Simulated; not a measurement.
Geometry (Å), basis def2-TZVP:
```xyz
8

C      1.24610     0.04553     0.10826
C     -0.05459     0.40994    -0.14302
H      1.50732    -0.94237     0.46980
H      2.07368     0.72971    -0.04982
H     -0.18908     1.43813    -0.50830
C     -1.21257    -0.31685    -0.00674
H     -1.21020    -1.34174     0.34618
H     -2.18479     0.10429    -0.24304
```

Output of a run of the program:

```
WARN dft: RAYON_NUM_THREADS=4 ignored (pool sized by the plan → 4); use --threads N
Functional definition: B3LYP
integrals: 0.03 GiB planned
760 factors; their error is unknown
mean field: 0.37 GiB planned
mean field evaluation 1: about -3187.4760 eV, gradient 4.4e1 eV
mean field evaluation 2: about -3182.9328 eV, gradient 5.9e1 eV
mean field evaluation 4: about -3192.4020 eV, gradient 2.9e0 eV
mean field evaluation 8: about -3192.4037 eV, gradient 4.0e-2 eV
mean field -3192.40372984 eV, -117.3186731826 hartree, gradient 2.2e-5 eV, S^2 0.000000; 0 other end points of the search recorded, 0 dependent functions left out
the calculation of the forces begins
reference -3192.40397204 eV, -117.3186820835 hartree; 12, 12 occupied and 111, 111 virtual orbitals, 760 factors
relax step   1: F+E_penalty+E_count = -3192.59994485 eV  Δ(F+E_penalty+E_count) = +0.000e0 eV  max|allowed force component| = 9.264e-1 eV/Å  Δτ_max = 0.0000 Å  (26 SCF iters, accepted)
these checks for a lower state are left out or cut short: starts, cluster_reference, orbital_swaps, neighbouring_geometries, increment
integrals: 0.03 GiB planned
760 factors; their error is unknown
mean field: 0.37 GiB planned
mean field evaluation 16: about -3192.4345 eV, gradient 1.6e0 eV
mean field -3192.42463390 eV, -117.3194413928 hartree, gradient 5.8e-6 eV, S^2 0.000000; 0 other end points of the search recorded, 0 dependent functions left out
the calculation of the forces begins
reference -3192.42487656 eV, -117.3194503103 hartree; 12, 12 occupied and 111, 111 virtual orbitals, 760 factors
relax step   2: F+E_penalty+E_count = -3192.61985196 eV  Δ(F+E_penalty+E_count) = -1.991e-2 eV  max|allowed force component| = 2.904e-1 eV/Å  Δτ_max = 0.0281 Å  (31 SCF iters, accepted)
these checks for a lower state are left out or cut short: starts, cluster_reference, orbital_swaps, neighbouring_geometries, increment
integrals: 0.03 GiB planned
760 factors; their error is unknown
mean field: 0.37 GiB planned
mean field -3192.42841257 eV, -117.3195802563 hartree, gradient 2.7e-5 eV, S^2 0.000000; 0 other end points of the search recorded, 0 dependent functions left out
the calculation of the forces begins
reference -3192.42865493 eV, -117.3195891630 hartree; 12, 12 occupied and 111, 111 virtual orbitals, 760 factors
relax step   3: F+E_penalty+E_count = -3192.62314527 eV  Δ(F+E_penalty+E_count) = -3.293e-3 eV  max|allowed force component| = 2.422e-2 eV/Å  Δτ_max = 0.0197 Å  (30 SCF iters, accepted)
these checks for a lower state are left out or cut short: starts, cluster_reference, orbital_swaps, neighbouring_geometries, increment
integrals: 0.03 GiB planned
760 factors; their error is unknown
mean field: 0.37 GiB planned
mean field evaluation 32: about -3192.4284 eV, gradient 4.1e-1 eV
mean field -3192.42862494 eV, -117.3195880607 hartree, gradient 5.4e-6 eV, S^2 0.000000; 0 other end points of the search recorded, 0 dependent functions left out
the calculation of the forces begins
reference -3192.42886707 eV, -117.3195969588 hartree; 12, 12 occupied and 111, 111 virtual orbitals, 760 factors
relax step   4: F+E_penalty+E_count = -3192.62332196 eV  Δ(F+E_penalty+E_count) = -1.767e-4 eV  max|allowed force component| = 5.087e-3 eV/Å  Δτ_max = 0.0057 Å  (31 SCF iters, accepted)
these checks for a lower state are left out or cut short: starts, cluster_reference, orbital_swaps, neighbouring_geometries, increment
integrals: 0.03 GiB planned
760 factors; their error is unknown
mean field: 0.37 GiB planned
mean field -3192.42863480 eV, -117.3195884230 hartree, gradient 5.4e-6 eV, S^2 0.000000; 0 other end points of the search recorded, 0 dependent functions left out
the calculation of the forces begins
reference -3192.42887691 eV, -117.3195973206 hartree; 12, 12 occupied and 111, 111 virtual orbitals, 760 factors
relax step   5: F+E_penalty+E_count = -3192.62332389 eV  Δ(F+E_penalty+E_count) = -1.929e-6 eV  max|allowed force component| = 3.017e-4 eV/Å  Δτ_max = 0.0006 Å  (31 SCF iters, accepted)
integrals: 0.03 GiB planned
760 factors; their error is unknown
mean field: 0.37 GiB planned
mean field evaluation 64: about -3192.4286 eV, gradient 1.6e-5 eV
mean field -3192.42863480 eV, -117.3195884230 hartree, gradient 6.0e-6 eV, S^2 0.000000; 1 other end points of the search recorded, 0 dependent functions left out
the calculation of the forces begins
reference -3192.42887691 eV, -117.3195973206 hartree; 12, 12 occupied and 111, 111 virtual orbitals, 760 factors
Total energy: -3192.62356600 eV, -117.3267520127 hartree
Atom 0 at     1.274951     0.046971     0.108841 Å, force     0.000302    -0.000117    -0.000038 eV/Å
Atom 1 at    -0.051145     0.383799    -0.134032 Å, force    -0.000013     0.000072    -0.000235 eV/Å
Atom 2 at     1.560624    -0.936504     0.473197 Å, force     0.000053     0.000259    -0.000006 eV/Å
Atom 3 at     2.071770     0.761964    -0.059802 Å, force    -0.000229    -0.000194     0.000053 eV/Å
Atom 4 at    -0.185322     1.409694    -0.498535 Å, force    -0.000018     0.000046     0.000178 eV/Å
Atom 5 at    -1.240752    -0.322927    -0.006181 Å, force    -0.000246    -0.000160     0.000056 eV/Å
Atom 6 at    -1.263233    -1.351674     0.344191 Å, force    -0.000131     0.000237    -0.000015 eV/Å
Atom 7 at    -2.191020     0.135302    -0.254364 Å, force     0.000281    -0.000143     0.000006 eV/Å
Dipole moment:    -0.017018     0.130138    -0.046276 e Å
```

Problem. Write an input that produces this run.

Solution. This is not unique; one that fits is 
Input:
```yaml
crystal:
  periodic: [false, false, false]
  atoms:
    - {symbol: C, position_ang: [1.24610111, 0.04552624, 0.10825912]}
    - {symbol: C, position_ang: [-0.05459498, 0.40994238, -0.14301847]}
    - {symbol: H, position_ang: [1.50732205, -0.94236955, 0.46979743]}
    - {symbol: H, position_ang: [2.07368087, 0.72970695, -0.04981675]}
    - {symbol: H, position_ang: [-0.18907580, 1.43812651, -0.50830306]}
    - {symbol: C, position_ang: [-1.21256674, -0.31685346, -0.00674467]}
    - {symbol: H, position_ang: [-1.21020036, -1.34174217, 0.34618270]}
    - {symbol: H, position_ang: [-2.18479276, 0.10428766, -0.24304201]}
basis:
  gaussian:
    orbitals: def2-TZVP
hamiltonian:
  xc: b3lyp
  dispersion: d3bj
total_charge: -1
relax: {f_tol: 0.002, max_steps: 150}
```
